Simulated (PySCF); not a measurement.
A run for PySCF: R-HF/3-21G on AlCl, 2S+1 = 1, a spin state set in the input, which need not be the lowest, a point of a bond scan (R = 2.275 Å).

```python
from pyscf import gto, scf, dft, mp
from pyscf.data.elements import chemcore

mol = gto.M(
    atom='''
    Al    0.00000000    0.00000000    0.00000000
    Cl    0.00000000    0.00000000    2.27479800
    ''',
    basis='3-21g',
    charge=0, spin=0, verbose=3, max_memory=1800)
mf = scf.RHF(mol)
mf.conv_tol = 1e-8
mf.max_cycle = 100
mf.kernel()
if not mf.converged:
    mf = mf.newton().run(mf.mo_coeff, mf.mo_occ)
```

Output:

```
converged SCF energy = -697.958795492397
```

The calculation finished and met its thresholds.

Cost: around 0.12 core-seconds (rough).
